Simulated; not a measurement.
Saddle point of C2H5FO2, singlet (C₂H₄O₂ (CC(=O)O) + HF → C₂H₄O₂ (CC(=O)O) + HF; bonds formed: H1–F7, O5–H6; bonds broken: H1–O2, H6–F7), PBE0-D4/def2-TZVP structure:

```csv
atom,x (Å),y (Å),z (Å)
H1,-1.6616,-0.5992,-0.5941
O2,-0.9164,-0.8338,0.2130
C3,0.0112,0.0127,0.0331
C4,1.2059,-0.0202,0.9105
O5,-0.0506,0.8735,-0.8970
H6,-1.0263,0.6538,-1.4092
F7,-2.1009,0.0344,-1.5820
H8,1.6031,0.9844,1.0432
H9,1.9718,-0.6246,0.4168
H10,0.9639,-0.4811,1.8655
```

Energies are electronic, without zero-point energy. Barriers and step energies count from the start structure reached by relaxing down the imaginary mode; all methods use the PBE0-D4 structures, on which another method's saddle can fall below an end. Program: an electronic-structure code. Basis: def2-TZVPP, with def2-QZVPP for the basis limit. Cores are frozen in the correlated methods. B3LYP uses VWN-RPA correlation. Extrapolation: Hartree–Fock as exp(−7.88 √X), correlation as X^−2.97.

```csv
method,barrier (kcal/mol),step energy (kcal/mol)
SPW92,-1.13,0.00
PBE-D4,4.49,0.00
BLYP-D4,6.60,0.01
r2SCAN-D4,5.44,0.00
B97M-V,9.57,0.00
PBE0-D4,6.68,0.00
B3LYP-D4,7.96,0.00
r2SCAN0-D4,7.18,0.00
BHLYP-D4,?,0.00
CAM-B3LYP-D4,7.37,0.00
wB97X-V,?,0.00
wB97M-V,8.60,0.00
B2PLYP,8.52,0.00
PBE-QIDH,?,0.00
RPA on PBE,8.45,0.01
HF,17.15,0.00
MP2,8.52,0.00
CCSD,10.72,0.00
CCSD(T),9.27,0.00
```

Task: Fill in the withheld barriers. (An estimate is asked for; the value comes from the calculation.)

Result: Computed: PBE-QIDH 8.12; BHLYP-D4 10.56; wB97X-V 8.11 kcal/mol. Each is the energy of the saddle less that of the start structure, by the same method.

For comparison, the barrier by CCSD(T) at an estimated basis limit (MP2 extrapolated from triple and quadruple zeta, plus CCSD(T) − MP2 in triple zeta) is 9.48 kcal/mol.

The T1 diagnostic stays at or below 0.016.

For scale, one of the runs: CCSD(T)/def2-TZVPP, 225 basis functions, launched by `dft run in.yaml --threads 4 --pin off --events-out ev --progress --plain --max-ram 9574MiB`. Time: 2.1 min of wall clock on 4 CPU threads of an Arm Neoverse V1; the host was shared. Peak host memory: 4.1 GiB.
